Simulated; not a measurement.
Input:

Input:
```yaml
crystal:
  periodic: [false, false, false]
  atoms:
    - {symbol: Si, position_ang: [0.00000000, 0.00000000, 0.00000000]}
    - {symbol: H, position_ang: [0.01222522, 1.46745298, -0.00876651]}
    - {symbol: H, position_ang: [1.26466648, -0.74421996, 0.01999757]}
    - {symbol: H, position_ang: [-1.27689170, -0.72323302, -0.01123105]}
basis:
  gaussian:
    orbitals: STO-3G
hamiltonian:
  xc: {name: PBE0}
total_charge: 1
```

Question: Which total energy does the run end on?

Answer: -287.50357 Eh (PBE0/STO-3G). The basis has 12 functions.
